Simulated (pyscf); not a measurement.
Thermochemistry of product channels of `[Cl][Hf]([Cl])([Cl])[Cl]` + `[FH]` on the singlet surface, in kcal/mol, from ωB97M-D3(BJ)/def2-TZVP energies (ideal gas, 1 atm, RRHO with modes under 100 cm⁻¹ raised to 100, one conformer, R ln 2 for rigid chiral ones). Optimised with ωB97X-D3(BJ)/def2-SVP in PySCF.

| products | ΔE | ΔH(298 K) | ΔG(600 K) | ΔG(900 K) |
|---|---|---|---|---|
| `[F][Cl]` + `[Cl][HfH]([Cl])[Cl]` | ? | +114.3 | +111.3 | +110.0 |
| `[ClH]` + `[F][Hf]([Cl])([Cl])[Cl]` | ? | -7.1 | -9.0 | -9.9 |

Task: Complete the blanks.

Result: 
- `[F][Cl]` + `[Cl][HfH]([Cl])[Cl]`, ΔE: +116.6
- `[ClH]` + `[F][Hf]([Cl])([Cl])[Cl]`, ΔE: -5.8

These are energies of the channels, which say nothing of barriers. Elements past Kr carry the def2 core potentials, without spin-orbit coupling.
